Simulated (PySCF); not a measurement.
A species of formula C5H6 has this rotational fingerprint, computed with PySCF 2.14.0, PBE0-D3(BJ)/def2-SVP geometry optimisation, gas phase:

| Quantity | Value |
| --- | --- |
| Rotational constants | A = 8472, B = 8260, C = 4294 MHz |
| Dipole components | \|μa\| = 0.00 D, \|μb\| = 0.55 D, \|μc\| = 0.00 D |
| Inertial defect | -3.13 u·Å² |
| κ | 0.90 |

Question: Which structure is it? (One computed conformer of each.)
A. `[CH:1]#[C:2][CH2:3][CH:4]=[CH2:5]` with C2–C3–C4–C5 -123°
B. `[CH2:1]=[C:2]=[CH:3][CH:4]=[CH2:5]` with C2–C3–C4–C5 180°
C. 1,3-cyclopentadiene (`C1=CCC=C1`)
D. 1,2,3-pentatriene, `C=C=C=CC`
E. `C#C/C=C/C`
F. `C1=C[C@H]2C[C@@H]12` (bicyclo[2.1.0]pent-2-ene)

Answer: C. It is C1=CCC=C1, an asymmetric top, point group C2v. The candidates at the same level (rigid rotor, commonest isotopes):

| SMILES | A (MHz) | B (MHz) | C (MHz) | μa (D) | μb (D) | μc (D) | Δ (u·Å²) | point group | rotor |
| --- | --- | --- | --- | --- | --- | --- | --- | --- | --- |
| C1=CCC=C1 | 8472 | 8260 | 4294 | 0.00 | 0.55 | 0.00 | -3.13 | C2v | asymmetric top |
| C1=C[C@H]2C[C@@H]12 | 10927 | 6538 | 5247 | 0.42 | 0.00 | 0.00 | -27.23 | Cs | asymmetric top |
| C#CCC=C | 18881 | 2574 | 2449 | 0.43 | 0.32 | 0.09 | -16.69 | C1 | near-prolate asymmetric top |
| C=C=C=CC | 30236 | 2197 | 2075 | 0.76 | 0.11 | 0.00 | -3.15 | Cs | near-prolate asymmetric top |
| C#C/C=C/C | 38333 | 2243 | 2147 | 1.10 | 0.15 | 0.00 | -3.14 | Cs | near-prolate asymmetric top |
| C=C=CC=C | 34602 | 2306 | 2195 | 0.23 | 0.03 | 0.00 | -3.53 | Cs | near-prolate asymmetric top |

`C1=C[C@H]2C[C@@H]12` has A 29 % too high; `C#C/C=C/C` has A 352 % too high; `C#CCC=C` has A 123 % too high; `C=C=C=CC` has A 257 % too high; `C=C=CC=C` has A 308 % too high. In the right answer the symmetry axis of this C2v structure is b, so μa and μc vanish by symmetry. No structure here is proved a minimum.

Run times: 6 timed runs behind this (PBE0-D3(BJ)/def2-SVP geometry optimisation; inputs of 11 atoms) took 11 to 39 s of wall time each (median 17 s), on one thread of Arm Neoverse V1 or Arm Neoverse V2 (where recorded). Some hosts were shared, so the times are rough.
